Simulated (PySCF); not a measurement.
# H6NPSi: core binding energies at several levels of theory

Aim: compute the core binding energies of H6NPSi (`N[SiH2]P`) at several levels, and see how far they spread and what each costs.

Programs: PySCF 2.14.0, with density-fitted response routines of our own. Each step states its level of theory. These are calculated values for one molecule in the gas phase, unless marked as measured. Atoms are numbered from 0 throughout.

### 1 Starting geometry

9 atoms, charge 0, multiplicity 1; geometry from: GFN2-xTB. The atoms were then displaced at random by about 0.01 Å, so the start is not that level's minimum.

Bonds of the start (Å): N0–Si1 1.69, Si1–P2 2.23, N0–H3 1.02, N0–H4 1.02, Si1–H5 1.47, Si1–H6 1.47, P2–H7 1.40, P2–H8 1.41.

### 2 Optimising the geometry at PBE0-D3(BJ)/def2-SVP

What the job is given:

```
{"job": {"xc": "PBE0", "basis": "def2-SVP", "d3": "d3bj", "grid": 1, "shake": 0.01, "kind": "geom"}, "charge": 0, "multiplicity": 1}
N     -1.348640     0.699350    -0.074030
Si    -0.233440    -0.466350     0.414150
P      1.531660    -0.063080    -0.894300
H     -1.360810     1.017790    -1.046060
H     -2.299740     0.712620     0.300380
H     -0.017270    -0.235450     1.846380
H     -0.590170    -1.871890     0.201030
H      2.414030    -0.879380    -0.175100
H      1.962190     1.069240    -0.178940
```

Started as:

```sh
$ OMP_NUM_THREADS=1 python probes_run.py task.json out
```

The driver reads the jobs from task.json and runs them one after another.

Output:

```text
step   0  E = -688.66590792  max force = 0.028505
step   1  E = -688.66998509  max force = 0.006251
step   2  E = -688.67018903  max force = 0.000609
step   3  E = -688.67025185  max force = 0.001443
step   4  E = -688.67033665  max force = 0.002251
step   5  E = -688.67040696  max force = 0.001930
step   6  E = -688.67045115  max force = 0.000820
step   7  E = -688.67046439  max force = 0.000162
optimisation converged
```

It took 16 s on 1 thread of Arm Neoverse V1, shared host; peak memory 0.34 GiB.

The steps of the relaxation:

```
step  energy from step 0 (eV)  largest force component (eV/Å)
   0                   0.0000                          1.4658
   1                  -0.1109                          0.3214
   2                  -0.1165                          0.0313
   3                  -0.1182                          0.0742
   4                  -0.1205                          0.1158
   5                  -0.1224                          0.0992
   6                  -0.1236                          0.0422
   7                  -0.1240                          0.0083
```

Close pairs (by a distance rule), those that changed most:

```
  bond  before (Å)  after (Å)  change (Å)
N0–Si1       1.685      1.730      +0.045
Si1–H6       1.466      1.504      +0.038
 P2–H7       1.401      1.429      +0.028
Si1–H5       1.467      1.495      +0.028
Si1–P2       2.234      2.261      +0.028
 P2–H8       1.407      1.428      +0.021
 N0–H3       1.023      1.014      -0.009
 N0–H4       1.022      1.014      -0.008
```

The next job starts from the end point, and lists it.

```
                         at the end point                 value
  point group (found at 0.08 Å tolerance)                    C1
rotational constants (GHz, main isotopes)  15.038, 3.566, 3.072
                        dipole moment (D)                  1.42
```

### 3 X-ray photoelectron lines: SCAN, X2C

What the job is given:

```
{"job": {"kind": "xps"}, "charge": 0, "multiplicity": 1}
N     -1.422189     0.708969    -0.167298
Si    -0.215721    -0.402677     0.381843
P      1.630527    -0.002703    -0.861301
H     -1.637389     0.762953    -1.156875
H     -2.254376     0.862408     0.391347
H     -0.048003    -0.168931     1.848551
H     -0.500974    -1.867066     0.193201
H      2.413289    -0.988794    -0.185535
H      2.092819     1.078334    -0.051438
```

Level: delta-SCF UKS SCAN, pcX-2 on the ionised atom, pcseg-1 elsewhere, spin-free X2C.

Output:

```text
ground state, core basis on atom 0 (N), 111 functions
  cycle   1  E = -690.46944318  |g| = 4.89e-01
  cycle   2  E = -690.36864482  |g| = 8.29e-01
  cycle   3  E = -690.52245389  |g| = 7.21e-02
  cycle   4  E = -690.52380488  |g| = 2.54e-02
  cycle   5  E = -690.52401783  |g| = 7.31e-03
  cycle   6  E = -690.52403786  |g| = 2.47e-03
  cycle   7  E = -690.52403781  |g| = 6.45e-04
  cycle   8  E = -690.52403708  |g| = 1.10e-04
  E(ground) = -690.57831951 Eh
hole in N 1s of atom 0
  cycle   1  E = -674.94948001  |g| = 1.86e+00
  cycle   2  E = -673.82536621  |g| = 2.20e+00
  cycle   3  E = -675.53532702  |g| = 4.54e-01
  cycle   4  E = -675.60873602  |g| = 2.24e-01
  cycle   5  E = -675.64614043  |g| = 6.96e-02
  cycle   6  E = -675.64928322  |g| = 1.03e-02
  cycle   7  E = -675.64936409  |g| = 4.60e-03
  cycle   8  E = -675.64938071  |g| = 1.46e-03
  cycle   9  E = -675.64938364  |g| = 6.25e-04
  cycle  10  E = -675.64938340  |g| = 1.52e-04
  E(ion) = -675.70245313 Eh   <S^2> = 0.7645   hole on atom = 1.000   binding energy = 404.793 eV
ground state, core basis on atom 1 (Si), 122 functions
  cycle   1  E = -690.60708198  |g| = 2.88e-01
  cycle   2  E = -690.60708452  |g| = 4.49e-02
  cycle   3  E = -690.60693144  |g| = 4.30e-02
  cycle   4  E = -690.60729901  |g| = 1.17e-02
  cycle   5  E = -690.60733191  |g| = 1.56e-03
  cycle   6  E = -690.60733252  |g| = 1.62e-04
  E(ground) = -690.62171005 Eh
hole in Si 1s of atom 1
  cycle   1  E = -621.66974167  |g| = 4.35e+00
  cycle   2  E = -621.57966714  |g| = 2.21e+00
  cycle   3  E = -622.16186889  |g| = 8.96e-01
  cycle   4  E = -622.65669789  |g| = 3.32e-01
  cycle   5  E = -622.72694318  |g| = 1.01e-01
  cycle   6  E = -622.73037632  |g| = 6.12e-02
  cycle   7  E = -622.73217105  |g| = 1.37e-02
  cycle   8  E = -622.73230471  |g| = 4.26e-03
  cycle   9  E = -622.73231726  |g| = 1.06e-03
  cycle  10  E = -622.73231817  |g| = 1.90e-04
  E(ion) = -622.75491797 Eh   <S^2> = 0.7524   hole on atom = 1.000   binding energy = 1846.749 eV
hole in Si 2p of atom 1
  cycle   1  E = -686.33169894  |g| = 1.24e+00
  cycle   2  E = -686.04889477  |g| = 1.21e+00
  cycle   3  E = -686.57736446  |g| = 3.36e-01
  cycle   4  E = -686.65300817  |g| = 1.09e-01
  cycle   5  E = -686.65882292  |g| = 5.44e-02
  cycle   6  E = -686.66028820  |g| = 1.32e-02
  cycle   7  E = -686.66038238  |g| = 4.20e-03
  cycle   8  E = -686.66039413  |g| = 1.13e-03
  cycle   9  E = -686.66039511  |g| = 2.50e-04
  E(ion) = -686.68591218 Eh   <S^2> = 0.7519   hole on atom = 1.003   binding energy = 107.099 eV
  2p3/2 = 106.906 eV   2p1/2 = 107.530 eV
ground state, core basis on atom 2 (P), 122 functions
  cycle   1  E = -690.62164597  |g| = 3.40e-01
  cycle   2  E = -690.62147995  |g| = 4.35e-02
  cycle   3  E = -690.62108884  |g| = 5.71e-02
  cycle   4  E = -690.62216647  |g| = 3.24e-03
  cycle   5  E = -690.62216843  |g| = 1.29e-03
  cycle   6  E = -690.62216855  |g| = 2.46e-04
  E(ground) = -690.64814099 Eh
hole in P 1s of atom 2
  cycle   1  E = -610.47123043  |g| = 4.72e+00
  cycle   2  E = -608.98058847  |g| = 2.48e+00
  cycle   3  E = -603.34560184  |g| = 2.92e+00
  cycle   4  E = -611.49846282  |g| = 4.85e-01
  cycle   5  E = -611.60369818  |g| = 1.39e-01
  cycle   6  E = -611.61804177  |g| = 6.47e-02
  cycle   7  E = -611.62021877  |g| = 2.13e-02
  cycle   8  E = -611.62046132  |g| = 5.50e-03
  cycle   9  E = -611.62047825  |g| = 1.90e-03
  cycle  10  E = -611.62048159  |g| = 7.30e-04
  cycle  11  E = -611.62048036  |g| = 2.60e-04
  E(ion) = -611.64739349 Eh   <S^2> = 0.7521   hole on atom = 1.000   binding energy = 2149.720 eV
hole in P 2p of atom 2
  cycle   1  E = -685.20836712  |g| = 1.38e+00
  cycle   2  E = -683.44608436  |g| = 1.67e+00
  cycle   3  E = -685.06193313  |g| = 9.71e-01
  cycle   4  E = -685.55634986  |g| = 2.26e-01
  cycle   5  E = -685.59308382  |g| = 9.60e-02
  cycle   6  E = -685.59731290  |g| = 2.62e-02
  cycle   7  E = -685.59772611  |g| = 8.38e-03
  cycle   8  E = -685.59776812  |g| = 2.39e-03
  cycle   9  E = -685.59777156  |g| = 9.17e-04
  cycle  10  E = -685.59777206  |g| = 4.77e-04
  E(ion) = -685.63472960 Eh   <S^2> = 0.7538   hole on atom = 1.002   binding energy = 136.422 eV
  2p3/2 = 136.187 eV   2p1/2 = 137.078 eV
```

Wall time 16 s (1 thread of Arm Neoverse V1, shared host); peak memory 0.42 GiB.

Binding energies by hole, beside the orbital energy of the ground state; the difference holds orbital relaxation and, for a density functional, its self-interaction error:

```
       hole  stands for                   environment  ΔSCF (eV; 2p as the shell's mean)  −ε (eV)   ⟨S²⟩
  N1s on N0          N0    nitrogen bonded to Si, 2 H                             404.79    385.7  0.765
Si1s on Si1         Si1   silicon bonded to N, P, 2 H                            1846.75   1793.7  0.752
Si2p on Si1         Si1   silicon bonded to N, P, 2 H                             107.11     96.4  0.752
  P1s on P2          P2  phosphorus bonded to Si, 2 H                            2149.72   2092.5  0.752
  P2p on P2          P2  phosphorus bonded to Si, 2 H                             136.48    125.5  0.754
```

With the spin-orbit splitting: Si1 2p3/2 106.91, 2p1/2 107.53 eV; P2 2p3/2 136.19, 2p1/2 137.08 eV. The table gives each 2p level as the mean over the whole 2p shell (two parts 2p3/2, one part 2p1/2), which differs a little from the single hole in the log.

### 4 X-ray photoelectron lines: B3LYP, X2C

Settings changed since step 3:

```diff
@@ -1,2 +1,2 @@
-{"job": {"kind": "xps"}, "charge": 0, "multiplicity": 1}
+{"job": {"kind": "xps", "xc": "B3LYP"}, "charge": 0, "multiplicity": 1}
 N     -1.422189     0.708969    -0.167298
```

Level: delta-SCF UKS B3LYP, pcX-2 on the ionised atom, pcseg-1 elsewhere, spin-free X2C.

Output:

```text
ground state, core basis on atom 0 (N), 111 functions
  cycle   1  E = -690.54322276  |g| = 4.53e-01
  cycle   2  E = -690.48021867  |g| = 7.04e-01
  cycle   3  E = -690.58740393  |g| = 4.37e-02
  cycle   4  E = -690.58790676  |g| = 1.60e-02
  cycle   5  E = -690.58799800  |g| = 3.46e-03
  cycle   6  E = -690.58800172  |g| = 4.68e-04
  E(ground) = -690.58803607 Eh
hole in N 1s of atom 0
  cycle   1  E = -675.02386886  |g| = 1.87e+00
  cycle   2  E = -674.55097379  |g| = 1.97e+00
  cycle   3  E = -675.68483273  |g| = 2.87e-01
  cycle   4  E = -675.71253154  |g| = 6.71e-02
  cycle   5  E = -675.71523730  |g| = 2.08e-02
  cycle   6  E = -675.71556079  |g| = 3.05e-03
  cycle   7  E = -675.71556715  |g| = 1.09e-03
  cycle   8  E = -675.71556807  |g| = 3.84e-04
  E(ion) = -675.71553077 Eh   <S^2> = 0.7583   hole on atom = 1.000   binding energy = 404.701 eV
ground state, core basis on atom 1 (Si), 122 functions
  cycle   1  E = -690.64447510  |g| = 1.66e-01
  cycle   2  E = -690.64457099  |g| = 3.99e-02
  cycle   3  E = -690.64464569  |g| = 2.27e-02
  cycle   4  E = -690.64474085  |g| = 3.76e-03
  cycle   5  E = -690.64474598  |g| = 5.15e-04
  cycle   6  E = -690.64474563  |g| = 1.20e-04
  E(ground) = -690.64478480 Eh
hole in Si 1s of atom 1
  cycle   1  E = -621.74606227  |g| = 4.39e+00
  cycle   2  E = -621.90750144  |g| = 2.09e+00
  cycle   3  E = -622.48510635  |g| = 7.38e-01
  cycle   4  E = -622.77790152  |g| = 2.82e-01
  cycle   5  E = -622.82467547  |g| = 8.42e-02
  cycle   6  E = -622.82748201  |g| = 3.07e-02
  cycle   7  E = -622.82794568  |g| = 4.98e-03
  cycle   8  E = -622.82796241  |g| = 9.91e-04
  cycle   9  E = -622.82796375  |g| = 2.37e-04
  E(ion) = -622.82800659 Eh   <S^2> = 0.7519   hole on atom = 1.000   binding energy = 1845.389 eV
hole in Si 2p of atom 1
  cycle   1  E = -686.37777594  |g| = 1.23e+00
  cycle   2  E = -686.26196142  |g| = 1.09e+00
  cycle   3  E = -686.67028974  |g| = 2.42e-01
  cycle   4  E = -686.70670108  |g| = 8.42e-02
  cycle   5  E = -686.70967389  |g| = 4.21e-02
  cycle   6  E = -686.71053314  |g| = 5.04e-03
  cycle   7  E = -686.71054910  |g| = 1.21e-03
  cycle   8  E = -686.71055048  |g| = 3.83e-04
  E(ion) = -686.71058197 Eh   <S^2> = 0.7521   hole on atom = 1.002   binding energy = 107.055 eV
  2p3/2 = 106.867 eV   2p1/2 = 107.487 eV
ground state, core basis on atom 2 (P), 122 functions
  cycle   1  E = -690.66802433  |g| = 1.92e-01
  cycle   2  E = -690.66814490  |g| = 3.38e-02
  cycle   3  E = -690.66817783  |g| = 2.12e-02
  cycle   4  E = -690.66825995  |g| = 7.33e-03
  cycle   5  E = -690.66827116  |g| = 1.17e-03
  cycle   6  E = -690.66827259  |g| = 1.05e-04
  E(ground) = -690.66839667 Eh
hole in P 1s of atom 2
  cycle   1  E = -610.58919077  |g| = 4.76e+00
  cycle   2  E = -609.69299182  |g| = 2.46e+00
  cycle   3  E = -608.37384664  |g| = 1.98e+00
  cycle   4  E = -611.71890327  |g| = 1.50e-01
  cycle   5  E = -611.72908722  |g| = 6.52e-02
  cycle   6  E = -611.73128498  |g| = 1.56e-02
  cycle   7  E = -611.73140993  |g| = 3.70e-03
  cycle   8  E = -611.73141684  |g| = 1.92e-03
  cycle   9  E = -611.73141898  |g| = 4.54e-04
  E(ion) = -611.73163023 Eh   <S^2> = 0.7517   hole on atom = 1.000   binding energy = 2147.979 eV
hole in P 2p of atom 2
  cycle   1  E = -685.28064986  |g| = 1.37e+00
  cycle   2  E = -685.29236655  |g| = 1.08e+00
  cycle   3  E = -685.64518050  |g| = 1.63e-01
  cycle   4  E = -685.65731597  |g| = 9.14e-02
  cycle   5  E = -685.66072313  |g| = 3.22e-02
  cycle   6  E = -685.66124069  |g| = 3.60e-03
  cycle   7  E = -685.66124745  |g| = 5.89e-04
  cycle   8  E = -685.66124789  |g| = 1.79e-04
  E(ion) = -685.66142859 Eh   <S^2> = 0.7524   hole on atom = 1.002   binding energy = 136.247 eV
  2p3/2 = 136.012 eV   2p1/2 = 136.897 eV
```

Wall time 17 s (1 thread of Arm Neoverse V1, shared host); peak memory 0.45 GiB.

Binding energies by hole, beside the orbital energy of the ground state; the difference holds orbital relaxation and, for a density functional, its self-interaction error:

```
       hole  stands for                   environment  ΔSCF (eV; 2p as the shell's mean)  −ε (eV)   ⟨S²⟩
  N1s on N0          N0    nitrogen bonded to Si, 2 H                             404.70    389.4  0.758
Si1s on Si1         Si1   silicon bonded to N, P, 2 H                            1845.39   1803.2  0.752
Si2p on Si1         Si1   silicon bonded to N, P, 2 H                             107.07     99.0  0.752
  P1s on P2          P2  phosphorus bonded to Si, 2 H                            2147.98   2102.0  0.752
  P2p on P2          P2  phosphorus bonded to Si, 2 H                             136.31    127.7  0.752
```

With the spin-orbit splitting: Si1 2p3/2 106.87, 2p1/2 107.49 eV; P2 2p3/2 136.01, 2p1/2 136.90 eV. The table gives each 2p level as the mean over the whole 2p shell (two parts 2p3/2, one part 2p1/2), which differs a little from the single hole in the log.

### 5 Core holes by ΔSCF: PBE0, X2C

Settings changed since step 4:

```diff
@@ -1,2 +1,2 @@
-{"job": {"kind": "xps", "xc": "B3LYP"}, "charge": 0, "multiplicity": 1}
+{"job": {"kind": "xps", "xc": "PBE0"}, "charge": 0, "multiplicity": 1}
 N     -1.422189     0.708969    -0.167298
```

Level: delta-SCF UKS PBE0, pcX-2 on the ionised atom, pcseg-1 elsewhere, spin-free X2C.

Output:

```text
ground state, core basis on atom 0 (N), 111 functions
  cycle   1  E = -690.18350122  |g| = 3.97e-01
  cycle   2  E = -690.15057865  |g| = 5.61e-01
  cycle   3  E = -690.21843059  |g| = 3.52e-02
  cycle   4  E = -690.21873939  |g| = 1.26e-02
  cycle   5  E = -690.21879594  |g| = 2.69e-03
  cycle   6  E = -690.21879910  |g| = 3.73e-04
  E(ground) = -690.21883823 Eh
hole in N 1s of atom 0
  cycle   1  E = -674.67005888  |g| = 1.87e+00
  cycle   2  E = -674.36291826  |g| = 1.84e+00
  cycle   3  E = -675.33966328  |g| = 2.61e-01
  cycle   4  E = -675.36248221  |g| = 4.78e-02
  cycle   5  E = -675.36373122  |g| = 1.46e-02
  cycle   6  E = -675.36389195  |g| = 2.78e-03
  cycle   7  E = -675.36389851  |g| = 1.04e-03
  cycle   8  E = -675.36389973  |g| = 3.72e-04
  E(ion) = -675.36389691 Eh   <S^2> = 0.7602   hole on atom = 1.000   binding energy = 404.224 eV
ground state, core basis on atom 1 (Si), 122 functions
  cycle   1  E = -690.27488951  |g| = 2.09e-01
  cycle   2  E = -690.27494125  |g| = 3.22e-02
  cycle   3  E = -690.27493548  |g| = 2.72e-02
  cycle   4  E = -690.27507892  |g| = 5.81e-03
  cycle   5  E = -690.27508680  |g| = 7.48e-04
  cycle   6  E = -690.27508572  |g| = 5.30e-05
  E(ground) = -690.27511665 Eh
hole in Si 1s of atom 1
  cycle   1  E = -621.40693812  |g| = 4.38e+00
  cycle   2  E = -621.71477520  |g| = 1.95e+00
  cycle   3  E = -622.23050946  |g| = 6.47e-01
  cycle   4  E = -622.45411367  |g| = 2.35e-01
  cycle   5  E = -622.48643928  |g| = 6.49e-02
  cycle   6  E = -622.48816517  |g| = 2.12e-02
  cycle   7  E = -622.48839109  |g| = 3.21e-03
  cycle   8  E = -622.48839845  |g| = 7.13e-04
  cycle   9  E = -622.48839872  |g| = 2.07e-04
  E(ion) = -622.48843936 Eh   <S^2> = 0.7520   hole on atom = 1.000   binding energy = 1844.569 eV
hole in Si 2p of atom 1
  cycle   1  E = -686.02064310  |g| = 1.23e+00
  cycle   2  E = -685.97687483  |g| = 1.00e+00
  cycle   3  E = -686.32047037  |g| = 2.17e-01
  cycle   4  E = -686.34972477  |g| = 7.02e-02
  cycle   5  E = -686.35182391  |g| = 3.39e-02
  cycle   6  E = -686.35238140  |g| = 3.74e-03
  cycle   7  E = -686.35238974  |g| = 1.03e-03
  cycle   8  E = -686.35239099  |g| = 3.65e-04
  E(ion) = -686.35241811 Eh   <S^2> = 0.7526   hole on atom = 1.002   binding energy = 106.742 eV
  2p3/2 = 106.555 eV   2p1/2 = 107.172 eV
ground state, core basis on atom 2 (P), 122 functions
  cycle   1  E = -690.29908890  |g| = 2.42e-01
  cycle   2  E = -690.29917201  |g| = 2.37e-02
  cycle   3  E = -690.29917502  |g| = 1.67e-02
  cycle   4  E = -690.29922328  |g| = 5.41e-03
  cycle   5  E = -690.29922973  |g| = 6.26e-04
  cycle   6  E = -690.29923081  |g| = 6.78e-05
  E(ground) = -690.29937162 Eh
hole in P 1s of atom 2
  cycle   1  E = -610.24627316  |g| = 4.75e+00
  cycle   2  E = -610.74567740  |g| = 1.93e+00
  cycle   3  E = -611.23580270  |g| = 5.49e-01
  cycle   4  E = -611.36859987  |g| = 1.88e-01
  cycle   5  E = -611.38719803  |g| = 5.64e-02
  cycle   6  E = -611.38852525  |g| = 1.13e-02
  cycle   7  E = -611.38858842  |g| = 2.75e-03
  cycle   8  E = -611.38859234  |g| = 2.92e-04
  E(ion) = -611.38879202 Eh   <S^2> = 0.7518   hole on atom = 1.000   binding energy = 2147.266 eV
hole in P 2p of atom 2
  cycle   1  E = -684.92057330  |g| = 1.36e+00
  cycle   2  E = -685.00006490  |g| = 9.86e-01
  cycle   3  E = -685.29017057  |g| = 1.31e-01
  cycle   4  E = -685.29862942  |g| = 6.69e-02
  cycle   5  E = -685.30054461  |g| = 2.37e-02
  cycle   6  E = -685.30081617  |g| = 3.02e-03
  cycle   7  E = -685.30082071  |g| = 6.06e-04
  cycle   8  E = -685.30082217  |g| = 1.77e-04
  E(ion) = -685.30099324 Eh   <S^2> = 0.7528   hole on atom = 1.002   binding energy = 136.013 eV
  2p3/2 = 135.776 eV   2p1/2 = 136.658 eV
```

It took 16 s on 1 thread of Arm Neoverse V1, shared host; peak memory 0.47 GiB.

Binding energies by hole, beside the orbital energy of the ground state; the difference holds orbital relaxation and, for a density functional, its self-interaction error:

```
       hole  stands for                   environment  ΔSCF (eV; 2p as the shell's mean)  −ε (eV)   ⟨S²⟩
  N1s on N0          N0    nitrogen bonded to Si, 2 H                             404.22    391.2  0.760
Si1s on Si1         Si1   silicon bonded to N, P, 2 H                            1844.57   1807.0  0.752
Si2p on Si1         Si1   silicon bonded to N, P, 2 H                             106.76     99.8  0.753
  P1s on P2          P2  phosphorus bonded to Si, 2 H                            2147.27   2106.2  0.752
  P2p on P2          P2  phosphorus bonded to Si, 2 H                             136.07    128.7  0.753
```

With the spin-orbit splitting: Si1 2p3/2 106.56, 2p1/2 107.17 eV; P2 2p3/2 135.78, 2p1/2 136.66 eV. The table gives each 2p level as the mean over the whole 2p shell (two parts 2p3/2, one part 2p1/2), which differs a little from the single hole in the log.

(Part 1 of 3 ends here.)
